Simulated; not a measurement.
# C2H4OS: a torsion, relaxed point by point, part 2 of 3

The task, for C2H4OS: a torsion, relaxed point by point.

Gaussian bases. Earlier steps stand in the parts before.

## Step 14: Turn 80°, wB97M-V/def2-TZVPP

input.yaml reads:

```yaml
crystal:
  periodic: [false, false, false]
  atoms:
    - { symbol: C, position_ang: [-1.80336684, 0.70444518, 0.01317781] }
    - { symbol: S, position_ang: [-0.48110659, -0.35409951, -0.59901547] }
    - { symbol: C, position_ang: [0.90755822, 0.39956297, 0.17597441] }
    - { symbol: O, position_ang: [2.0353566, 0.03674752, 0.02255906] }
    - { symbol: H, position_ang: [-1.63255062, 0.96225503, 1.05885215] }
    - { symbol: H, position_ang: [-2.72767829, 0.13169642, -0.05202645] }
    - { symbol: H, position_ang: [-1.89933004, 1.6081532, -0.58716334] }
    - { symbol: H, position_ang: [0.62308805, 1.24580907, 0.83537169] }
basis:
  gaussian: { orbitals: def2-TZVPP }
hamiltonian:
  xc: { name: wB97M-V }
```

Launch:

```
$ dft run input.yaml --threads 4 --pin off --max-ram 10240MiB --backend cpu --events-out ev --progress --plain --runs-dir out
```

Standard output, shortened:

```text
Warning: RAYON_NUM_THREADS=4 ignored (pool sized by the plan → 4); use --threads N
[...]
Functional definition: wB97M-V
[...]
  gx(w, u) = 1 - cx + cx01*u + cx10*w
  gss(w, u) = css00 + css04*u^4 + css10*w + css20*w^2 + css43*w^4*u^3
  gos(w, u) = cos00 + cos10*w + (cos20 + cos21*u)*w^2 + (cos60 + cos61*u)*w^6
[...]
      + integral(e_c_pw_mod_opposite_spin*gos(b97_w_opposite, b97_u_opposite)) + vv10(b, c)
1038 factors; their error is unknown
233 factors; integrals over basis functions are off by at most 9.0e-6 eV
[...]
mean field -15021.20252677 eV, -552.0190111222 hartree, gradient 5.3e-5 eV, S^2 0.000000; 0 other end points of the search recorded, 0 dependent functions left out
reference -15021.20256581 eV, -552.0190125567 hartree; 20, 20 occupied and 171, 171 virtual orbitals, 1038 factors
Total energy: -15021.20256581 eV, -552.0190125567 hartree
```

Wall time 2.6 s (4 threads of AMD EPYC 9R14 (Zen 4), shared host); peak memory 0.53 GiB.

## Step 15: Turn 100°, wB97M-V/def2-TZVPP

input.yaml reads:

```yaml
crystal:
  periodic: [false, false, false]
  atoms:
    - { symbol: C, position_ang: [-1.81033419, 0.69502067, 0.0140112] }
    - { symbol: S, position_ang: [-0.47991267, -0.35410929, -0.59382108] }
    - { symbol: C, position_ang: [0.91137247, 0.40271406, 0.17552576] }
    - { symbol: O, position_ang: [2.03775279, 0.0388232, 0.01978925] }
    - { symbol: H, position_ang: [-1.47919013, 1.2323232, 0.90472629] }
    - { symbol: H, position_ang: [-2.65240809, 0.06055337, 0.28670219] }
    - { symbol: H, position_ang: [-2.12191827, 1.4074871, -0.74839518] }
    - { symbol: H, position_ang: [0.62714693, 1.25189689, 0.83171209] }
basis:
  gaussian: { orbitals: def2-TZVPP }
hamiltonian:
  xc: { name: wB97M-V }
```

Launch:

```
$ dft run input.yaml --threads 4 --pin off --max-ram 10240MiB --backend cpu --events-out ev --progress --plain --runs-dir out
```

Standard output, shortened:

```text
Warning: RAYON_NUM_THREADS=4 ignored (pool sized by the plan → 4); use --threads N
[...]
[... 1 set-up line as earlier in the session ...]
[...]
  gx(w, u) = 1 - cx + cx01*u + cx10*w
  gss(w, u) = css00 + css04*u^4 + css10*w + css20*w^2 + css43*w^4*u^3
  gos(w, u) = cos00 + cos10*w + (cos20 + cos21*u)*w^2 + (cos60 + cos61*u)*w^6
[...]
      + integral(e_c_pw_mod_opposite_spin*gos(b97_w_opposite, b97_u_opposite)) + vv10(b, c)
1038 factors; their error is unknown
233 factors; integrals over basis functions are off by at most 9.2e-6 eV
[...]
mean field -15021.20087666 eV, -552.0189504816 hartree, gradient 8.9e-5 eV, S^2 0.000000; 0 other end points of the search recorded, 0 dependent functions left out
reference -15021.20091564 eV, -552.0189519141 hartree; 20, 20 occupied and 171, 171 virtual orbitals, 1038 factors
Total energy: -15021.20091564 eV, -552.0189519141 hartree
```

It took 2.6 s on 4 threads of AMD EPYC 9R14 (Zen 4), shared host; peak memory 0.53 GiB.

## Step 16: Turn 0°, PBE-D4/def2-TZVPP

input.yaml reads:

```yaml
crystal:
  periodic: [false, false, false]
  atoms:
    - { symbol: C, position_ang: [-1.81373004, 0.69247833, 0.0090391] }
    - { symbol: S, position_ang: [-0.47978357, -0.35795612, -0.58741817] }
    - { symbol: C, position_ang: [0.91258006, 0.40483103, 0.17495242] }
    - { symbol: O, position_ang: [2.03537252, 0.02118134, 0.04551394] }
    - { symbol: H, position_ang: [-2.52227948, 0.0986849, 0.58460731] }
    - { symbol: H, position_ang: [-2.32300582, 1.15746885, -0.83377291] }
    - { symbol: H, position_ang: [-1.40245529, 1.47477569, 0.65086106] }
    - { symbol: H, position_ang: [0.63239163, 1.284756, 0.79160725] }
basis:
  gaussian: { orbitals: def2-TZVPP }
hamiltonian:
  xc: pbe
  dispersion: d4
```

Launch:

```
$ dft run input.yaml --threads 4 --pin off --max-ram 10240MiB --backend cpu --events-out ev --progress --plain --runs-dir out
```

Standard output, shortened:

```text
Warning: RAYON_NUM_THREADS=4 ignored (pool sized by the plan → 4); use --threads N
[...]
Functional definition: PBE
[...]
1031 factors; their error is unknown
[...]
mean field -15014.00889874 eV, -551.7546501679 hartree, gradient 2.8e-5 eV, S^2 0.000000; 0 other end points of the search recorded, 0 dependent functions left out
reference -15014.00893241 eV, -551.7546514052 hartree; 20, 20 occupied and 171, 171 virtual orbitals, 1031 factors
Total energy: -15014.15081702 eV, -551.7598655685 hartree
```

Wall time 0.73 s (4 threads of AMD EPYC 9R14 (Zen 4), shared host); peak memory 0.21 GiB.

## Step 17: Turn 20°, PBE-D4/def2-TZVPP

input.yaml reads:

```yaml
crystal:
  periodic: [false, false, false]
  atoms:
    - { symbol: C, position_ang: [-1.81096033, 0.69011845, 0.02033961] }
    - { symbol: S, position_ang: [-0.4784728, -0.34606941, -0.60523701] }
    - { symbol: C, position_ang: [0.91119194, 0.40464479, 0.17292862] }
    - { symbol: O, position_ang: [2.03186629, 0.00843216, 0.06059116] }
    - { symbol: H, position_ang: [-2.32108176, 0.20785437, 0.85295659] }
    - { symbol: H, position_ang: [-2.51774773, 0.8655155, -0.78932529] }
    - { symbol: H, position_ang: [-1.41003588, 1.6522405, 0.3446311] }
    - { symbol: H, position_ang: [0.63434551, 1.29644997, 0.77331523] }
basis:
  gaussian: { orbitals: def2-TZVPP }
hamiltonian:
  xc: pbe
  dispersion: d4
```

Launch:

```
$ dft run input.yaml --threads 4 --pin off --max-ram 10240MiB --backend cpu --events-out ev --progress --plain --runs-dir out
```

Standard output, shortened:

```text
Warning: RAYON_NUM_THREADS=4 ignored (pool sized by the plan → 4); use --threads N
[...]
[... 1 set-up line as earlier in the session ...]
[...]
1031 factors; their error is unknown
[...]
mean field -15014.00379041 eV, -551.7544624403 hartree, gradient 4.6e-5 eV, S^2 0.000000; 0 other end points of the search recorded, 0 dependent functions left out
reference -15014.00382406 eV, -551.7544636767 hartree; 20, 20 occupied and 171, 171 virtual orbitals, 1031 factors
Total energy: -15014.14575218 eV, -551.7596794392 hartree
```

Wall time 0.72 s (4 threads of AMD EPYC 9R14 (Zen 4), shared host); peak memory 0.21 GiB.

## Step 18: Turn 40°, PBE-D4/def2-TZVPP

input.yaml reads:

```yaml
crystal:
  periodic: [false, false, false]
  atoms:
    - { symbol: C, position_ang: [-1.80348219, 0.6975773, 0.02534183] }
    - { symbol: S, position_ang: [-0.47933635, -0.34251406, -0.61424638] }
    - { symbol: C, position_ang: [0.9076866, 0.401503, 0.17261879] }
    - { symbol: O, position_ang: [2.03014906, 0.00891091, 0.05733529] }
    - { symbol: H, position_ang: [-2.0840176, 0.40724615, 1.03698711] }
    - { symbol: H, position_ang: [-2.65933977, 0.56233064, -0.634902] }
    - { symbol: H, position_ang: [-1.51263794, 1.74803393, 0.00053167] }
    - { symbol: H, position_ang: [0.63058789, 1.28575587, 0.78343928] }
basis:
  gaussian: { orbitals: def2-TZVPP }
hamiltonian:
  xc: pbe
  dispersion: d4
```

Launch:

```
$ dft run input.yaml --threads 4 --pin off --max-ram 10240MiB --backend cpu --events-out ev --progress --plain --runs-dir out
```

Standard output, shortened:

```text
Warning: RAYON_NUM_THREADS=4 ignored (pool sized by the plan → 4); use --threads N
[...]
[... 1 set-up line as earlier in the session ...]
[...]
1031 factors; their error is unknown
[...]
mean field -15013.99461507 eV, -551.7541252529 hartree, gradient 6.0e-5 eV, S^2 0.000000; 0 other end points of the search recorded, 0 dependent functions left out
reference -15013.99464871 eV, -551.7541264890 hartree; 20, 20 occupied and 171, 171 virtual orbitals, 1031 factors
Total energy: -15014.13665061 eV, -551.7593449627 hartree
```

Run time: 0.73 s. Hardware: 4 threads of AMD EPYC 9R14 (Zen 4), shared host; peak memory 0.21 GiB.

## Step 19: Turn 60°, PBE-D4/def2-TZVPP

input.yaml reads:

```yaml
crystal:
  periodic: [false, false, false]
  atoms:
    - { symbol: C, position_ang: [-1.79975556, 0.70559511, 0.02021422] }
    - { symbol: S, position_ang: [-0.48089766, -0.34780763, -0.60941456] }
    - { symbol: C, position_ang: [0.90592478, 0.39889503, 0.17421789] }
    - { symbol: O, position_ang: [2.03202407, 0.02244618, 0.03914725] }
    - { symbol: H, position_ang: [-1.84365355, 0.67403002, 1.10844219] }
    - { symbol: H, position_ang: [-2.73088741, 0.30235263, -0.37670849] }
    - { symbol: H, position_ang: [-1.68730759, 1.73164628, -0.32836042] }
    - { symbol: H, position_ang: [0.62506704, 1.26167935, 0.81327158] }
basis:
  gaussian: { orbitals: def2-TZVPP }
hamiltonian:
  xc: pbe
  dispersion: d4
```

Launch:

```
$ dft run input.yaml --threads 4 --pin off --max-ram 10240MiB --backend cpu --events-out ev --progress --plain --runs-dir out
```

Standard output, shortened:

```text
Warning: RAYON_NUM_THREADS=4 ignored (pool sized by the plan → 4); use --threads N
[...]
[... 1 set-up line as earlier in the session ...]
[...]
1031 factors; their error is unknown
[...]
mean field -15013.99135865 eV, -551.7540055814 hartree, gradient 8.3e-5 eV, S^2 0.000000; 0 other end points of the search recorded, 0 dependent functions left out
reference -15013.99139194 eV, -551.7540068048 hartree; 20, 20 occupied and 171, 171 virtual orbitals, 1031 factors
Total energy: -15014.13341931 eV, -551.7592262145 hartree
```

Run time: 0.71 s. Hardware: 4 threads of AMD EPYC 9R14 (Zen 4), shared host; peak memory 0.21 GiB.

## Step 20: Turn 80°, PBE-D4/def2-TZVPP

input.yaml reads:

```yaml
crystal:
  periodic: [false, false, false]
  atoms:
    - { symbol: C, position_ang: [-1.80336684, 0.70444518, 0.01317781] }
    - { symbol: S, position_ang: [-0.48110659, -0.35409951, -0.59901547] }
    - { symbol: C, position_ang: [0.90755822, 0.39956297, 0.17597441] }
    - { symbol: O, position_ang: [2.0353566, 0.03674752, 0.02255906] }
    - { symbol: H, position_ang: [-1.63255062, 0.96225503, 1.05885215] }
    - { symbol: H, position_ang: [-2.72767829, 0.13169642, -0.05202645] }
    - { symbol: H, position_ang: [-1.89933004, 1.6081532, -0.58716334] }
    - { symbol: H, position_ang: [0.62308805, 1.24580907, 0.83537169] }
basis:
  gaussian: { orbitals: def2-TZVPP }
hamiltonian:
  xc: pbe
  dispersion: d4
```

Launch:

```
$ dft run input.yaml --threads 4 --pin off --max-ram 10240MiB --backend cpu --events-out ev --progress --plain --runs-dir out
```

Standard output, shortened:

```text
Warning: RAYON_NUM_THREADS=4 ignored (pool sized by the plan → 4); use --threads N
[...]
[... 1 set-up line as earlier in the session ...]
[...]
1031 factors; their error is unknown
[...]
mean field -15013.99598692 eV, -551.7541756674 hartree, gradient 6.0e-5 eV, S^2 0.000000; 0 other end points of the search recorded, 0 dependent functions left out
reference -15013.99602066 eV, -551.7541769071 hartree; 20, 20 occupied and 171, 171 virtual orbitals, 1031 factors
Total energy: -15014.13800653 eV, -551.7593947917 hartree
```

Run time: 0.7 s. Hardware: 4 threads of AMD EPYC 9R14 (Zen 4), shared host; peak memory 0.22 GiB.

## Step 21: Turn 100°, PBE-D4/def2-TZVPP

input.yaml reads:

```yaml
crystal:
  periodic: [false, false, false]
  atoms:
    - { symbol: C, position_ang: [-1.81033419, 0.69502067, 0.0140112] }
    - { symbol: S, position_ang: [-0.47991267, -0.35410929, -0.59382108] }
    - { symbol: C, position_ang: [0.91137247, 0.40271406, 0.17552576] }
    - { symbol: O, position_ang: [2.03775279, 0.0388232, 0.01978925] }
    - { symbol: H, position_ang: [-1.47919013, 1.2323232, 0.90472629] }
    - { symbol: H, position_ang: [-2.65240809, 0.06055337, 0.28670219] }
    - { symbol: H, position_ang: [-2.12191827, 1.4074871, -0.74839518] }
    - { symbol: H, position_ang: [0.62714693, 1.25189689, 0.83171209] }
basis:
  gaussian: { orbitals: def2-TZVPP }
hamiltonian:
  xc: pbe
  dispersion: d4
```

Launch:

```
$ dft run input.yaml --threads 4 --pin off --max-ram 10240MiB --backend cpu --events-out ev --progress --plain --runs-dir out
```

Standard output, shortened:

```text
Warning: RAYON_NUM_THREADS=4 ignored (pool sized by the plan → 4); use --threads N
[...]
[... 1 set-up line as earlier in the session ...]
[...]
1031 factors; their error is unknown
[...]
mean field -15014.00455030 eV, -551.7544903656 hartree, gradient 4.7e-5 eV, S^2 0.000000; 0 other end points of the search recorded, 0 dependent functions left out
reference -15014.00458394 eV, -551.7544916021 hartree; 20, 20 occupied and 171, 171 virtual orbitals, 1031 factors
Total energy: -15014.14650257 eV, -551.7597070153 hartree
```

Wall time 0.71 s (4 threads of AMD EPYC 9R14 (Zen 4), shared host); peak memory 0.21 GiB.

## Step 22: Turn 0°, B2PLYP/def2-TZVPP

input.yaml reads:

```yaml
crystal:
  periodic: [false, false, false]
  atoms:
    - { symbol: C, position_ang: [-1.81373004, 0.69247833, 0.0090391] }
    - { symbol: S, position_ang: [-0.47978357, -0.35795612, -0.58741817] }
    - { symbol: C, position_ang: [0.91258006, 0.40483103, 0.17495242] }
    - { symbol: O, position_ang: [2.03537252, 0.02118134, 0.04551394] }
    - { symbol: H, position_ang: [-2.52227948, 0.0986849, 0.58460731] }
    - { symbol: H, position_ang: [-2.32300582, 1.15746885, -0.83377291] }
    - { symbol: H, position_ang: [-1.40245529, 1.47477569, 0.65086106] }
    - { symbol: H, position_ang: [0.63239163, 1.284756, 0.79160725] }
basis:
  gaussian: { orbitals: def2-TZVPP }
hamiltonian:
  xc: { name: B2PLYP }
```

Launch:

```
$ dft run input.yaml --threads 4 --pin off --max-ram 10240MiB --backend cpu --events-out ev --progress --plain --runs-dir out
```

Standard output, shortened:

```text
Warning: RAYON_NUM_THREADS=4 ignored (pool sized by the plan → 4); use --threads N
[...]
Functional definition: B2PLYP
[...]
1138 factors; integrals over basis functions are off by at most 1.2e-3 eV
[...]
mean field -15010.08226372 eV, -551.6103489925 hartree, gradient 7.0e-6 eV, S^2 0.000000; 0 other end points of the search recorded, 0 dependent functions left out
8 core orbitals not correlated: weight in the atoms' cores, before any rotation towards them, 1.000 or more for the frozen orbitals, at most 0.000 for the correlated occupied ones
reference -15010.08241128 eV, -551.6103544153 hartree; 12, 12 occupied and 171, 171 virtual orbitals, 1138 factors
second order -24.77029837 eV of doubles, -0.00000000 eV of singles
Total energy: -15016.77039184 eV, -551.8561331676 hartree
```

Run time: 1.8 s. Hardware: 4 threads of AMD EPYC 9R14 (Zen 4), shared host; peak memory 0.41 GiB.

## Step 23: Turn 20°, B2PLYP/def2-TZVPP

input.yaml reads:

```yaml
crystal:
  periodic: [false, false, false]
  atoms:
    - { symbol: C, position_ang: [-1.81096033, 0.69011845, 0.02033961] }
    - { symbol: S, position_ang: [-0.4784728, -0.34606941, -0.60523701] }
    - { symbol: C, position_ang: [0.91119194, 0.40464479, 0.17292862] }
    - { symbol: O, position_ang: [2.03186629, 0.00843216, 0.06059116] }
    - { symbol: H, position_ang: [-2.32108176, 0.20785437, 0.85295659] }
    - { symbol: H, position_ang: [-2.51774773, 0.8655155, -0.78932529] }
    - { symbol: H, position_ang: [-1.41003588, 1.6522405, 0.3446311] }
    - { symbol: H, position_ang: [0.63434551, 1.29644997, 0.77331523] }
basis:
  gaussian: { orbitals: def2-TZVPP }
hamiltonian:
  xc: { name: B2PLYP }
```

Launch:

```
$ dft run input.yaml --threads 4 --pin off --max-ram 10240MiB --backend cpu --events-out ev --progress --plain --runs-dir out
```

Standard output, shortened:

```text
Warning: RAYON_NUM_THREADS=4 ignored (pool sized by the plan → 4); use --threads N
[...]
[... 1 set-up line as earlier in the session ...]
[...]
1137 factors; integrals over basis functions are off by at most 1.2e-3 eV
[...]
mean field -15010.08547794 eV, -551.6104671129 hartree, gradient 3.7e-6 eV, S^2 0.000000; 0 other end points of the search recorded, 0 dependent functions left out
8 core orbitals not correlated: weight in the atoms' cores, before any rotation towards them, 1.000 or more for the frozen orbitals, at most 0.000 for the correlated occupied ones
reference -15010.08562515 eV, -551.6104725227 hartree; 12, 12 occupied and 171, 171 virtual orbitals, 1137 factors
second order -24.75632874 eV of doubles, -0.00000000 eV of singles
Total energy: -15016.76983390 eV, -551.8561126638 hartree
```

Wall time 1.9 s (4 threads of AMD EPYC 9R14 (Zen 4), shared host); peak memory 0.41 GiB.

## Step 24: Turn 40°, B2PLYP/def2-TZVPP

input.yaml reads:

```yaml
crystal:
  periodic: [false, false, false]
  atoms:
    - { symbol: C, position_ang: [-1.80348219, 0.6975773, 0.02534183] }
    - { symbol: S, position_ang: [-0.47933635, -0.34251406, -0.61424638] }
    - { symbol: C, position_ang: [0.9076866, 0.401503, 0.17261879] }
    - { symbol: O, position_ang: [2.03014906, 0.00891091, 0.05733529] }
    - { symbol: H, position_ang: [-2.0840176, 0.40724615, 1.03698711] }
    - { symbol: H, position_ang: [-2.65933977, 0.56233064, -0.634902] }
    - { symbol: H, position_ang: [-1.51263794, 1.74803393, 0.00053167] }
    - { symbol: H, position_ang: [0.63058789, 1.28575587, 0.78343928] }
basis:
  gaussian: { orbitals: def2-TZVPP }
hamiltonian:
  xc: { name: B2PLYP }
```

Launch:

```
$ dft run input.yaml --threads 4 --pin off --max-ram 10240MiB --backend cpu --events-out ev --progress --plain --runs-dir out
```

Standard output, shortened:

```text
Warning: RAYON_NUM_THREADS=4 ignored (pool sized by the plan → 4); use --threads N
[...]
[... 1 set-up line as earlier in the session ...]
[...]
1138 factors; integrals over basis functions are off by at most 1.1e-3 eV
[...]
mean field -15010.09160465 eV, -551.6106922654 hartree, gradient 3.6e-6 eV, S^2 0.000000; 0 other end points of the search recorded, 0 dependent functions left out
8 core orbitals not correlated: weight in the atoms' cores, before any rotation towards them, 1.000 or more for the frozen orbitals, at most 0.000 for the correlated occupied ones
reference -15010.09175231 eV, -551.6106976918 hartree; 12, 12 occupied and 171, 171 virtual orbitals, 1138 factors
second order -24.72989051 eV of doubles, -0.00000000 eV of singles
Total energy: -15016.76882275 eV, -551.8560755045 hartree
```

It took 1.9 s on 4 threads of AMD EPYC 9R14 (Zen 4), shared host; peak memory 0.41 GiB.

## Step 25: Turn 60°, B2PLYP/def2-TZVPP

input.yaml reads:

```yaml
crystal:
  periodic: [false, false, false]
  atoms:
    - { symbol: C, position_ang: [-1.79975556, 0.70559511, 0.02021422] }
    - { symbol: S, position_ang: [-0.48089766, -0.34780763, -0.60941456] }
    - { symbol: C, position_ang: [0.90592478, 0.39889503, 0.17421789] }
    - { symbol: O, position_ang: [2.03202407, 0.02244618, 0.03914725] }
    - { symbol: H, position_ang: [-1.84365355, 0.67403002, 1.10844219] }
    - { symbol: H, position_ang: [-2.73088741, 0.30235263, -0.37670849] }
    - { symbol: H, position_ang: [-1.68730759, 1.73164628, -0.32836042] }
    - { symbol: H, position_ang: [0.62506704, 1.26167935, 0.81327158] }
basis:
  gaussian: { orbitals: def2-TZVPP }
hamiltonian:
  xc: { name: B2PLYP }
```

Launch:

```
$ dft run input.yaml --threads 4 --pin off --max-ram 10240MiB --backend cpu --events-out ev --progress --plain --runs-dir out
```

Standard output, shortened:

```text
Warning: RAYON_NUM_THREADS=4 ignored (pool sized by the plan → 4); use --threads N
[...]
[... 1 set-up line as earlier in the session ...]
[...]
1137 factors; integrals over basis functions are off by at most 1.1e-3 eV
[...]
mean field -15010.09405025 eV, -551.6107821396 hartree, gradient 6.6e-6 eV, S^2 0.000000; 0 other end points of the search recorded, 0 dependent functions left out
8 core orbitals not correlated: weight in the atoms' cores, before any rotation towards them, 1.000 or more for the frozen orbitals, at most 0.000 for the correlated occupied ones
reference -15010.09419672 eV, -551.6107875223 hartree; 12, 12 occupied and 171, 171 virtual orbitals, 1137 factors
second order -24.71961145 eV of doubles, -0.00000000 eV of singles
Total energy: -15016.76849182 eV, -551.8560633430 hartree
```

It took 1.8 s on 4 threads of AMD EPYC 9R14 (Zen 4), shared host; peak memory 0.41 GiB.

## Step 26: Turn 80°, B2PLYP/def2-TZVPP

input.yaml reads:

```yaml
crystal:
  periodic: [false, false, false]
  atoms:
    - { symbol: C, position_ang: [-1.80336684, 0.70444518, 0.01317781] }
    - { symbol: S, position_ang: [-0.48110659, -0.35409951, -0.59901547] }
    - { symbol: C, position_ang: [0.90755822, 0.39956297, 0.17597441] }
    - { symbol: O, position_ang: [2.0353566, 0.03674752, 0.02255906] }
    - { symbol: H, position_ang: [-1.63255062, 0.96225503, 1.05885215] }
    - { symbol: H, position_ang: [-2.72767829, 0.13169642, -0.05202645] }
    - { symbol: H, position_ang: [-1.89933004, 1.6081532, -0.58716334] }
    - { symbol: H, position_ang: [0.62308805, 1.24580907, 0.83537169] }
basis:
  gaussian: { orbitals: def2-TZVPP }
hamiltonian:
  xc: { name: B2PLYP }
```

Launch:

```
$ dft run input.yaml --threads 4 --pin off --max-ram 10240MiB --backend cpu --events-out ev --progress --plain --runs-dir out
```

Standard output, shortened:

```text
Warning: RAYON_NUM_THREADS=4 ignored (pool sized by the plan → 4); use --threads N
[...]
[... 1 set-up line as earlier in the session ...]
[...]
1138 factors; integrals over basis functions are off by at most 1.3e-3 eV
[...]
mean field -15010.09064461 eV, -551.6106569846 hartree, gradient 4.4e-6 eV, S^2 0.000000; 0 other end points of the search recorded, 0 dependent functions left out
8 core orbitals not correlated: weight in the atoms' cores, before any rotation towards them, 1.000 or more for the frozen orbitals, at most 0.000 for the correlated occupied ones
reference -15010.09079243 eV, -551.6106624170 hartree; 12, 12 occupied and 171, 171 virtual orbitals, 1138 factors
second order -24.73397344 eV of doubles, -0.00000000 eV of singles
Total energy: -15016.76896526 eV, -551.8560807418 hartree
```

It took 1.8 s on 4 threads of AMD EPYC 9R14 (Zen 4), shared host; peak memory 0.41 GiB.

(Continued in part 3 of 3.)
